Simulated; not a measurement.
Input (PBE/def2-SVP):

Input:
```yaml
crystal:
  periodic: [false, false, false]
  atoms:
    - {symbol: C, position_ang: [-0.00057004, -0.31181269, 0.74007182]}
    - {symbol: N, position_ang: [0.02938010, 0.91168497, 0.00335163]}
    - {symbol: C, position_ang: [-0.01933190, -0.30575827, -0.74234220]}
    - {symbol: H, position_ang: [-0.91576511, -0.64498574, 1.27877186]}
    - {symbol: H, position_ang: [-0.94790174, -0.63461530, -1.26041085]}
    - {symbol: H, position_ang: [0.90477721, -0.70356922, 1.25549129]}
    - {symbol: H, position_ang: [0.87264057, -0.69319879, -1.28369143]}
basis:
  gaussian:
    orbitals: def2-SVP
hamiltonian:
  xc: {name: PBE}
total_charge: -1
output: {forces: true}
```

Problem. Predict the final energy.

Solution. -132.99961 Eh.
